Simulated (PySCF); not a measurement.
**$^{19}$F chemical shifts**

Gas phase, one averaged value for each set of equivalent atoms, no relativistic terms, a single conformation. Coordinates at the GFN2-xTB level; NMR shieldings at PBE0/pcSseg-1/GIAO; PySCF.

Shieldings were converted by a linear fit to measured shifts: $^{19}$F: δ = 146.13 − 0.903σ +14.6 on sp3 carbon (rms 6.0 ppm, 223 shifts, 7.0 ppm with the 5 outliers that the fit left out vs CFCl3, solution or neat liquid). A few per cent of atoms miss by over 2 rms, more outside the fitted compound classes.

(1) Give the $^{19}$F shifts of `C=C(C)[C@@]1(F)CC(=O)C=C1F`, `C=C(Cl)/C=C(/C)F`, `Fc1ccc(C(F)F)o1`, `O=[S@@]1O[C@@H](CF)[C@H](C(F)=C(F)F)O1`.

(2) Order these by $^{19}$F shift, lowest first.
A. F[C@@H]1C[C@@]12C[C@H]2Cl
B. C/C(F)=C(\C)C(=O)N(C)C
C. C#CC(=C)OC(F)(F)F
D. FC(F)(F)F

Results:

(1) 
```
                                                                                  compound                         environment  δ (ppm)
             [CH2:1]=[C:2]([CH3:3])[C@@:4]1([F:5])[CH2:6][C:7](=[O:8])[CH:9]=[C:10]1[F:11]               F11: vinylic fluorine    -93.2
             [CH2:1]=[C:2]([CH3:3])[C@@:4]1([F:5])[CH2:6][C:7](=[O:8])[CH:9]=[C:10]1[F:11]       F5: fluorine on an sp3 carbon   -162.4
                                                                          C=C(Cl)/C=C(/C)F                    vinylic fluorine    -89.8
                                    [F:1][c:2]1[cH:3][cH:4][c:5]([CH:6]([F:7])[F:8])[o:9]1  F7/8: fluorine of a CF2 group (×2)   -103.1
                                    [F:1][c:2]1[cH:3][cH:4][c:5]([CH:6]([F:7])[F:8])[o:9]1                   F1: aryl fluorine   -113.1
[O:1]=[S@@:2]1[O:3][C@@H:4]([CH2:5][F:6])[C@H:7]([C:8]([F:9])=[C:10]([F:11])[F:12])[O:13]1               F12: vinylic fluorine    -91.4
[O:1]=[S@@:2]1[O:3][C@@H:4]([CH2:5][F:6])[C@H:7]([C:8]([F:9])=[C:10]([F:11])[F:12])[O:13]1               F11: vinylic fluorine   -104.2
[O:1]=[S@@:2]1[O:3][C@@H:4]([CH2:5][F:6])[C@H:7]([C:8]([F:9])=[C:10]([F:11])[F:12])[O:13]1                F9: vinylic fluorine   -186.7
[O:1]=[S@@:2]1[O:3][C@@H:4]([CH2:5][F:6])[C@H:7]([C:8]([F:9])=[C:10]([F:11])[F:12])[O:13]1       F6: fluorine on an sp3 carbon   -229.3
```

(2) A (-209.0 ppm, fluorine on an sp3 carbon), B (-94.1 ppm, vinylic fluorine), D (-65.7 ppm, fluorine of CF4), C (-51.9 ppm, fluorine of an OCF3 group).

Time and hardware: 8 timed runs behind this (PBE0/pcSseg-1 NMR shielding; inputs of 5 to 22 atoms) took 6.9 to 90 s of wall time each (median 27 s), on one thread of various Arm Neoverse and Intel Xeon processors (where recorded). Some hosts were shared with other jobs, which can slow a run.
